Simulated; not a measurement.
Wurtzite ZnSe (metastable phase), treated with r²SCAN (PAW).

Numerical settings: plane-wave cutoff 560 eV, 12×12×6 k mesh (along the axes of the cell as run), Fermi–Dirac smearing 0.01 eV, scalar-relativistic PAW data made under PBE.

Energies at three volumes about the minimum:

```tsv
V (Å³/atom)	E − E_lowest (meV/atom)
22.301	1.91
22.756	0.00
23.211	1.78
```

Question: Fit a parabola by hand: where is the minimum, and what is the bulk modulus?

Answer: Slopes: (0.00 − 1.91)/(22.756 − 22.301) = -4.198 and (1.78 − 0.00)/(23.211 − 22.756) = 3.912 meV/Å³. Curvature E″ = 2 × (3.912 − (-4.198))/(23.211 − 22.301) = 17.824 meV/Å⁶. From the middle of the first interval, the slope vanishes at V0 = 22.5285 − (-4.198)/17.824 = 22.764 Å³/atom. B = V0 E″ = 22.764 × 17.824 meV/Å³ × 0.1602 GPa per meV/Å³ = 65.0 GPa. The full Birch–Murnaghan fit to all volumes gives V0 = 22.756 Å³/atom and B0 = 64.9 GPa.

Shape and atoms are relaxed at each volume.

Note: the bulk modulus comes from volumes at which shape and atoms were relaxed.

The program is a first-principles code.
